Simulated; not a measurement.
Cost and result for the atomization energy of C3H4O2, SMILES `O=C/C=C\O` (9 atoms, 8 bonds).

Z-matrix (Å, degrees):
```
C
C 1 1.428
O 1 1.235 2 123.3
H 1 1.103 2 117.8 3 -180.0
C 2 1.361 1 118.6 3 0.0
H 2 1.080 1 120.8 3 -180.0
O 5 1.306 2 123.5 1 -0.0
H 5 1.088 2 122.4 1 180.0
H 7 1.010 5 105.2 2 -0.0
```

The species carries charge 0 and has multiplicity 1. The geometry is a stationary point of PBE0-D4/def2-TZVP. It is one conformer, not always the lowest. Program: an electronic-structure code. All runs use 2 threads of a server CPU on a shared host. Times are those of one run each, without the atoms' runs, and a repeat can differ threefold. Electronic energies, without spin–orbit coupling; frozen cores. CCSD(T)/CBS adds CCSD(T) − MP2 in def2-TZVPP to the MP2 limit, and its time is that of the two runs behind it. T1 = 0.018. B3LYP takes the VWN-RPA correlation (the form of Gaussian; ORCA's B3LYP/G).

CCSD(T)/CBS is a level of theory with its own doubt, some kJ/mol a heavy atom from the limit and from the frozen cores, so smaller differences don't rank the functionals.

```
                            level  functions  wall time
           LDA (SPW92)/def2-TZVPP        211      1.1 s
               BLYP-D4/def2-TZVPP        211      1.5 s
              BHLYP-D4/def2-TZVPP        211      2.4 s
                 CCSD(T)/def2-SVP         90        3 s
          CAM-B3LYP-D4/def2-TZVPP        211      3.1 s
B3LYP-D4/def2-TZVPP (with forces)        211      4.1 s
                B2PLYP/def2-TZVPP        211      4.4 s
               ωB97X-V/def2-TZVPP        211        5 s
                B97M-V/def2-TZVPP        211      5.5 s
 ωB97M-V/def2-TZVPP (with forces)        211      6.5 s
                   MP2/def2-QZVPP        405       17 s
               CCSD(T)/def2-TZVPP        211       42 s
                CCSD(T)/CBS(def2)          –       58 s
```

(1) What atomization energy does each give, and how far from CCSD(T)/CBS? (Best estimate.)

## Answers

(1) The program gave:
```
                            level  atomization (kJ/mol)  difference from CCSD(T)/CBS  per bond
           LDA (SPW92)/def2-TZVPP                4655.0                        730.8      91.4
               BLYP-D4/def2-TZVPP                3982.1                         57.9       7.2
              BHLYP-D4/def2-TZVPP                3751.3                       -172.9     -21.6
                 CCSD(T)/def2-SVP                3746.8                       -177.4     -22.2
          CAM-B3LYP-D4/def2-TZVPP                3953.5                         29.3       3.7
B3LYP-D4/def2-TZVPP (with forces)                3940.4                         16.2       2.0
                B2PLYP/def2-TZVPP                3905.5                        -18.7      -2.3
               ωB97X-V/def2-TZVPP                3932.9                          8.7       1.1
                B97M-V/def2-TZVPP                3943.8                         19.6       2.5
 ωB97M-V/def2-TZVPP (with forces)                3945.3                         21.1       2.6
                   MP2/def2-QZVPP                4002.3                         78.1       9.8
               CCSD(T)/def2-TZVPP                3817.7                       -106.5     -13.3
                CCSD(T)/CBS(def2)                3924.2                          0.0       0.0
```

In def2-TZVPP, CCSD(T) changes the Hartree–Fock value by +1098.5 kJ/mol (the triples alone add +86.5 kJ/mol) and MP2 changes it by +1220.4 kJ/mol; breaking electron pairs costs correlation energy, which Hartree–Fock lacks. The D4 term adds +24.5 kJ/mol with B3LYP and +12.6 kJ/mol with PBE0; it sums over pairs of atoms, weighted by their polarisabilities, and B3LYP, whose exchange is more repulsive, gets the larger term. From BLYP to BHLYP (50 % exact exchange), in def2-TZVPP and without D4, the atomization energy moves by −212.3 kJ/mol: exact exchange takes away binding that semilocal exchange gives to molecules.

Wall-clock times of runs on species here (9 atoms): PBE0-D4/def2-SVP single point, 1 s; BHLYP-D4/def2-TZVPP single point, 2.4 s; wB97M-V/def2-SVP single point, 3.2 s; wB97M-V/def2-TZVPP single point, 6.5 s; MP2/def2-QZVPP single point, 17 s; PBE0-D4/def2-TZVP vibrational analysis, 84 s. They ran on 2 threads (processor not recorded). The program was a development build.
